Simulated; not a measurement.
Input for the program: R-wB97X-V/def2-TZVPPD on C3H6 (SMILES C=CC) with ghost functions, monomers drawn apart or pushed together. Files ending in .json are basis or fitting sets from the Basis Set Exchange.

Input:
```yaml
crystal:
  periodic: [false, false, false]
  atoms:
    - {symbol: C, position_ang: [1.14546762, -0.71520613, 4.08377562]}
    - {symbol: C, position_ang: [-0.15278344, -0.51411309, 4.27083960]}
    - {symbol: C, position_ang: [-0.83243537, 0.81656591, 4.23097755]}
    - {symbol: H, position_ang: [1.82403765, 0.10802965, 3.88933257]}
    - {symbol: H, position_ang: [1.57821896, -1.70661062, 4.11659250]}
    - {symbol: H, position_ang: [-0.79318337, -1.37162342, 4.46121107]}
    - {symbol: H, position_ang: [-1.35287237, 1.02021871, 5.17103155]}
    - {symbol: H, position_ang: [-0.12084314, 1.62345108, 4.05072332]}
    - {symbol: H, position_ang: [-1.58799348, 0.84507972, 3.44030311]}
basis:
  gaussian:
    orbitals: def2-TZVPPD.json
    ghost_atoms:
      - {symbol: C, position_ang: [0.45952735, -0.10697570, 0.24635210]}
      - {symbol: O, position_ang: [-0.49701243, 0.48403125, 0.30112565]}
hamiltonian:
  xc: {name: wB97X-V}
scf: {lower_state_search: off}
```

The log:

```
WARN dft: RAYON_NUM_THREADS=1 ignored (pool sized by the plan → 1); use --threads N
Functional definition: wB97X-V
these checks for a lower state are left out or cut short: stability, starts, cluster_reference, orbital_swaps, neighbouring_geometries, increment
integrals: 0.25 GiB planned
1214 factors; their error is unknown
integrals: 0.29 GiB planned
394 factors; integrals over basis functions are off by at most 3.7e-5 eV
mean field: 1.60 GiB planned
mean field evaluation 1: about -3205.1885 eV, gradient 3.8e1 eV
mean field evaluation 2: about -3207.1572 eV, gradient 2.5e1 eV
mean field evaluation 4: about -3208.5772 eV, gradient 1.0e0 eV
mean field evaluation 8: about -3208.5642 eV, gradient 6.0e-1 eV
mean field evaluation 16: about -3208.5646 eV, gradient 1.1e-5 eV
mean field -3208.56460850 eV, -117.9125745192 hartree, gradient 2.1e-6 eV, S^2 0.000000; 0 other end points of the search recorded, 0 dependent functions left out
reference -3208.56460637 eV, -117.9125744410 hartree; 12, 12 occupied and 278, 278 virtual orbitals, 1214 factors
Total energy: -3208.56460637 eV, -117.9125744410 hartree
Checks for a lower state left out: stability, starts, cluster_reference, orbital_swaps, neighbouring_geometries, increment
```

The run converged.

Cost: around 14 core-seconds (rough).
